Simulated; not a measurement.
**Smallest direct gap on the k points sampled of antiferromagnetic (type II) rock-salt NiO at several levels of theory**

No measured gap is used here.

```csv
level (code),value (eV),cell (Å³/atom)
LDA,0.62,9.06
PBE,1.14,9.06
PBEsol-D3(BJ),[?],8.66
r²SCAN-D4,2.60,8.95
Hartree–Fock,14.93,9.06
```

### Question
Some entries are withheld; supply them.

### Answer

- PBEsol-D3(BJ), value (eV): 0.98

At these levels the smallest gap is indirect and lower: LDA 0.42, PBE 0.94, PBEsol-D3(BJ) 0.74, r²SCAN-D4 2.37, Hartree–Fock 14.27 eV. Computed values are for a static lattice. Spin-polarised runs: LDA (opposed moments), PBE (opposed moments), PBEsol-D3(BJ) (opposed moments), r²SCAN-D4 (opposed moments), Hartree–Fock (opposed moments). Values are at the measured cell; PBEsol-D3(BJ) at the level's own relaxed cell; r²SCAN-D4 at the level's own equilibrium cell. Cutoffs and k meshes differ between the levels. The program's density-functional and Hartree–Fock values are scalar-relativistic unless marked +SOC, with PAW data made under PBE.
